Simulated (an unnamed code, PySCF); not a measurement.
Gas-phase enthalpy of formation at 298 K, by the atomisation route, of CCCS (SMILES; C3H8S). Each molecule is optimised on its own at B3LYP-D3(BJ)/def2-TZVP (unnamed code), one conformer each, not searched for the lowest. Correlated levels leave the core frozen unless marked. Open shells are spin-unrestricted. No spin-orbit coupling. No relativistic terms. CBS marks a two-point X^-3 extrapolation of the correlation energy; Hartree-Fock from the larger set. The bracket is a focal-point correction in the basis named. Thermal terms are rigid-rotor harmonic-oscillator values from B3LYP-D3(BJ) frequencies (PySCF) at 298.15 K and 1 atm. 1 Eh = 627.5095 kcal/mol.

```json
[
 {"species": "CCCS", "count": "1", "E, RI-MP2/CBS(aug-cc-pV(T+d)Z,aug-cc-pV(Q+d)Z)+[CCSD(T)-MP2]/aug-cc-pV(T+d)Z (unnamed code) (Eh)": "-516.74817", "E, PBE/def2-TZVPD (unnamed code) (Eh)": "-517.03751", "measured ΔHf at 0 K (kcal/mol)": "-", "H(298) - H(0) of the element (kcal/mol)": "-"},
 {"species": "C atom", "count": "3", "E, RI-MP2/CBS(aug-cc-pV(T+d)Z,aug-cc-pV(Q+d)Z)+[CCSD(T)-MP2]/aug-cc-pV(T+d)Z (unnamed code) (Eh)": "-37.79159", "E, PBE/def2-TZVPD (unnamed code) (Eh)": "-37.79605", "measured ΔHf at 0 K (kcal/mol)": "169.98", "H(298) - H(0) of the element (kcal/mol)": "0.25"},
 {"species": "H atom", "count": "8", "E, RI-MP2/CBS(aug-cc-pV(T+d)Z,aug-cc-pV(Q+d)Z)+[CCSD(T)-MP2]/aug-cc-pV(T+d)Z (unnamed code) (Eh)": "-0.49995", "E, PBE/def2-TZVPD (unnamed code) (Eh)": "-0.49962", "measured ΔHf at 0 K (kcal/mol)": "51.63", "H(298) - H(0) of the element (kcal/mol)": "1.01"},
 {"species": "S atom", "count": "1", "E, RI-MP2/CBS(aug-cc-pV(T+d)Z,aug-cc-pV(Q+d)Z)+[CCSD(T)-MP2]/aug-cc-pV(T+d)Z (unnamed code) (Eh)": "-397.67698", "E, PBE/def2-TZVPD (unnamed code) (Eh)": "-397.93910", "measured ΔHf at 0 K (kcal/mol)": "65.66", "H(298) - H(0) of the element (kcal/mol)": "1.05"}
]
```

Molecule: zero-point energy 64.69, H(298) - H(0) 4.34 kcal/mol. The route leaves out scalar relativity and anharmonic zero-point terms, the atoms' spin-orbit terms, and in the frozen-core level the core correlation. Atomic data: G2/97 table in ASE.

Measured: -16.2 kcal/mol (CRC Handbook, as tabulated in the package chemicals). This is an older compilation, not checked against later work.

Q: Work out De, D0 and ΔHf at 0 and 298 K at both levels, and their errors against the measured value.

A: 
The atoms' values sum to 988.64 (0 K) and 9.88 (thermal), in kcal/mol.
- RI-MP2/CBS(aug-cc-pV(T+d)Z,aug-cc-pV(Q+d)Z)+[CCSD(T)-MP2]/aug-cc-pV(T+d)Z: De = 1064.77; D0 = 1064.77 - 64.69 = 1000.08; ΔHf(0 K) = 988.64 - 1000.08 = -11.44; ΔHf(298 K) = -11.44 + 4.34 - 9.88 = -16.98; error -0.8.
- PBE/def2-TZVPD: De = 1075.11; D0 = 1075.11 - 64.69 = 1010.42; ΔHf(0 K) = 988.64 - 1010.42 = -21.78; ΔHf(298 K) = -21.78 + 4.34 - 9.88 = -27.32; error -11.1.
